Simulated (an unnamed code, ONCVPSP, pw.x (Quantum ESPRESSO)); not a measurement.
**From atom to crystal: ONCV potential for germanium (Ge)**

germanium, optimised norm-conserving Vanderbilt (ONCV), made with ONCVPSP 4.0.1.1 (patched build) (PBE, scalar-relativistic). Core [Ar] 3d10, reference 4s1 4p3. Waves: 4s: rc 1.80 bohr, ncon 3, nbas 5, qcut 4.3 1/bohr, 3 projectors, debl 3.4 Ha; 4p: rc 1.95 bohr, ncon 3, nbas 8, qcut 3.6 1/bohr, 2 projectors, debl 3.2 Ha. Local part: polynomial inside 1.60 bohr (lpopt 2, dvloc0 0 Ha). Core correction: Teter function, fcfact 4.75, rcfact 1.05.

Crystal test: diamond Ge in pw.x 7.5, no spin, 8³ k-points, Fermi–Dirac smearing 0.01 Ry, cutoffs 55/220 Ry. The reference is all-electron LAPW (unnamed code) with the same functional, mesh and smearing; V0 and B0 come from Birch–Murnaghan fits to the pressures at five volumes. Errors are pseudo minus all-electron; Δ is the rms difference of the E(V) curves that follow from these fits, minima aligned, over ±6 % about the mean V0. Mesh and smearing are coarse, so the numbers serve the comparison and aren't converged zero-temperature values; the lattice is a test structure that the element need not adopt.

```tsv
V (Å³/atom)	P all-electron (GPa)	P pseudo (GPa)
22.753	3.34	-3.14
23.352	1.55	-4.44
23.951	0.00	-5.51
24.550	-1.34	-6.45
25.149	-2.50	-7.25
```

All-electron: a0 = 5.765 Å (V0 = 23.95 Å³/atom), B0 = 57.6 GPa.

Pseudopotential: mean pressure error (GPa): -5.57. The pressure does not cross zero within the volumes sampled, so no fit is given. This is a poor potential for the solid. 

Problem. At the middle volume, how do free energy and pressure move when the wave cutoff is lowered (ecutrho kept at four times it)?

Solution.

| cutoff (Ry) | shift of F (meV/atom) | shift of P (GPa) |
| --- | --- | --- |
| 25 | +12.4 | -0.08 |
| 33 | +4.9 | -0.04 |
| 44 | +2.1 | -0.03 |

The run at the middle volume (29 k-points, 7 iterations) took about 9.3 s on one core of a shared host (Neoverse-V1, 32 threads, 247 GiB, load 15).
